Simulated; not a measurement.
What a trial cell of Si2Ru relaxes into

Method: DFT PBE, scalar-relativistic, plane waves, PAW. Cutoff 420 eV, Γ-centred k mesh, Gaussian smearing, no spin polarisation in the final step.

Si2Ru was placed on the ThSi2 structure type (I4_1/amd, No. 141), with Ru in place of Th, at a guessed volume.

```
Si Ru
1.0
    -1.85092    1.85092    6.43561
     1.85092   -1.85092    6.43561
     1.85092    1.85092   -6.43561
Si Ru
4 2
Direct
  0.41650 0.41650 0.00000
  0.16650 0.66650 0.50000
  0.33350 0.83350 0.50000
  0.58350 0.58350 0.00000
  0.00000 0.00000 0.00000
  0.75000 0.25000 0.50000
```

Cell and atoms relax at zero pressure; the relaxation can't lower the symmetry of the start. After a coarse first stage the cell is made exact in the group found at 0.06 Å.

Formation energies are uncorrected and refer to the elements' standard structures at the same level.

(1) Which crystal results?

(2) What are its volume, energy, density and gap?

Answers

(1) It keeps I4_1/amd (No. 141), but not the shape of the type it started on. Conventional cell: a = 2.864 Å, c = 20.741 Å. Si is coordinated by 4 Ru at 2.52 Å, 2 Si at 2.60 Å and 5 Si at 2.86–3.01 Å; Ru has 8 Si at 2.52 Å and 4 Ru at 2.86 Å.

```cif
data_structure
_symmetry_space_group_name_H-M 'I4_1/amd:1'
_symmetry_Int_Tables_number 141
_cell_length_a 2.8638
_cell_length_b 2.8638
_cell_length_c 20.7409
_cell_angle_alpha 90.000
_cell_angle_beta 90.000
_cell_angle_gamma 90.000
_cell_volume 170.11
loop_
_atom_site_label
_atom_site_type_symbol
_atom_site_symmetry_multiplicity
_atom_site_Wyckoff_symbol
_atom_site_fract_x
_atom_site_fract_y
_atom_site_fract_z
_atom_site_occupancy
Si1 Si 8 e 0.00000 0.00000 0.42736 1
Ru1 Ru 4 a 0.00000 0.00000 0.00000 1
```

(2) The volume per atom is 14.18 Å³ and the density is 6.14 g/cm³. The energy over the elements is -0.23 eV/atom and the gap on the 18×18×18 mesh is 0 eV (a metal).

The final run used a 18×18×18 mesh on its 6-atom cell and 0.10 eV smearing. The k mesh leaves about 4 meV/atom of noise in metals. Symmetry constrained the relaxation, so the result can be a saddle point. The steps took roughly 8 core-minutes in all.